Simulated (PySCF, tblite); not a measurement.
Isomers of C5H6F (doublet state), one GFN2-xTB conformer each. Single-point energies are computed at B3LYP/pcH-1 (PySCF, gas phase, no added dispersion term), electronic only. GFN2-xTB treats the open shell by occupation alone, and not every SCF solution was tested for stability.

| SMILES | GFN2-xTB relative energy (kJ/mol) |
| --- | --- |
| CC1=C(F)C[CH]1 | 28.7 |
| C=[C]/C=C(\C)F | 46.7 |
| F/C=C1/[CH]CC1 | 0.0 |
| C=C[C]=C(C)F | 68.8 |
| C[C](F)C1=CC1 | 84.5 |
| C[C@H](F)C1=[C]C1 | 240.6 |
| C[C@]1(F)[C]=CC1 | 134.4 |

Conformers: `[CH3:1][C:2]([F:3])[C:4]1=[CH:5][CH2:6]1` (doublet state) with C1–C2–C4–C5 180°; `[CH3:1][C@H:2]([F:3])[C:4]1=[C:5][CH2:6]1` (doublet state) with C1–C2–C4–C5 10°.

Question: What does B3LYP/pcH-1 give for the same structures?

Answer: 
```json
{"SMILES": "C=[C]/C=C(\\C)F", "B3LYP/pcH-1 E (Eh)": "-293.90809", "B3LYP/pcH-1 (kJ/mol)": "0.0", "GFN2-xTB (kJ/mol)": "46.7", "point group": "Cs"}
{"SMILES": "F/C=C1/[CH]CC1", "B3LYP/pcH-1 E (Eh)": "-293.90473", "B3LYP/pcH-1 (kJ/mol)": "8.8", "GFN2-xTB (kJ/mol)": "0.0", "point group": "Cs"}
{"SMILES": "C=C[C]=C(C)F", "B3LYP/pcH-1 E (Eh)": "-293.90250", "B3LYP/pcH-1 (kJ/mol)": "14.7", "GFN2-xTB (kJ/mol)": "68.8", "point group": "C1"}
{"SMILES": "CC1=C(F)C[CH]1", "B3LYP/pcH-1 E (Eh)": "-293.89775", "B3LYP/pcH-1 (kJ/mol)": "27.2", "GFN2-xTB (kJ/mol)": "28.7", "point group": "Cs"}
{"SMILES": "C[C](F)C1=CC1", "B3LYP/pcH-1 E (Eh)": "-293.88022", "B3LYP/pcH-1 (kJ/mol)": "73.2", "GFN2-xTB (kJ/mol)": "84.5", "point group": "Cs"}
{"SMILES": "C[C@]1(F)[C]=CC1", "B3LYP/pcH-1 E (Eh)": "-293.86284", "B3LYP/pcH-1 (kJ/mol)": "118.8", "GFN2-xTB (kJ/mol)": "134.4", "point group": "–"}
{"SMILES": "C[C@H](F)C1=[C]C1", "B3LYP/pcH-1 E (Eh)": "-293.83060", "B3LYP/pcH-1 (kJ/mol)": "203.4", "GFN2-xTB (kJ/mol)": "240.6", "point group": "C1"}
```

GFN2-xTB puts F/C=C1/[CH]CC1 lowest instead; measured from each level's own lowest isomer, the values differ by up to 54.1 kJ/mol (C=C[C]=C(C)F: 68.8 against 14.7). As drawn, the highest has a three-membered ring, which the lowest lacks. Neighbours under 21 kJ/mol apart (C=[C]/C=C(\C)F and F/C=C1/[CH]CC1; F/C=C1/[CH]CC1 and C=C[C]=C(C)F; C=C[C]=C(C)F and CC1=C(F)C[CH]1) can change places with a better method, another conformer or zero-point energy.

Question: What happens when harmonic zero-point energies from GFN2-xTB frequencies are added?

Answer: 
```csv
SMILES,ZPE (kJ/mol),electronic (kJ/mol),with ZPE (kJ/mol)
C=[C]/C=C(\C)F,232.3,0.0,0.0
F/C=C1/[CH]CC1,241.2,8.8,17.8
C=C[C]=C(C)F,234.3,14.7,16.7
CC1=C(F)C[CH]1,240.1,27.2,35.0
C[C](F)C1=CC1,235.3,73.2,76.2
C[C@]1(F)[C]=CC1,241.9,118.8,128.5
C[C@H](F)C1=[C]C1,237.8,203.4,209.0
```

The zero-point energies span 9.6 kJ/mol. The lowest isomer stays, but the order above it changes.

Wall time of the runs with 12 atoms in the input: PySCF (7 runs), 26 to 41 s each. They ran on one thread of various AMD EPYC, Arm Neoverse and Intel Xeon processors. The hosts were shared with other jobs, which can slow a run.
